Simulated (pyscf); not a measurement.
F–CH(F)–O–Si(F)(F)–F (SMILES FC(F)O[Si](F)(F)F) → HO–Si(F)(F)–F (SMILES O[Si](F)(F)F) + F–C:–F (SMILES F[C]F) [singlet] (1,1-elimination; singlet surface; C–O, C–H broken, H–O formed). PySCF, gas phase, ωB97X-D3(BJ)/def2-SVP geometries. Energies in kcal/mol from the reactant's lowest minimum found.

```json
[
 {"level": "ωB97X-D3(BJ)/def2-TZVP", "barrier": "78.4", "reaction energy": "+58.3"},
 {"level": "r²SCAN/def2-TZVP", "barrier": "(withheld)", "reaction energy": "+60.7"},
 {"level": "B3LYP-D3(BJ)/def2-TZVP", "barrier": "72.4", "reaction energy": "+57.0"},
 {"level": "PBE0-D3(BJ)/def2-TZVP", "barrier": "75.8", "reaction energy": "+61.6"},
 {"level": "M06-2X/def2-TZVP", "barrier": "(withheld)", "reaction energy": "(withheld)"},
 {"level": "HF/def2-TZVP", "barrier": "90.1", "reaction energy": "+52.3"}
]
```

**Question.** Some entries are withheld; supply them.

**Answer.** 
- r²SCAN/def2-TZVP, barrier: 71.5
- M06-2X/def2-TZVP, barrier: 81.0
- M06-2X/def2-TZVP, reaction energy: +60.0

The functionals in the table span 9.5 kcal/mol in this barrier, from r²SCAN to M06-2X. On the product side the descent ends in a complex (not fully relaxed), 5.5 kcal/mol under the separated species and 25.6 kcal/mol under the saddle at ωB97X-D3(BJ)/def2-TZVP. The same reactants have a lower exit, to O=CH–F + F–Si(F)(F)–F (barrier +27.6 kcal/mol at ωB97M-D3(BJ)/def2-TZVP, against +75.9 kcal/mol here). This is the saddle that the search found; another between the same sides may lie lower.
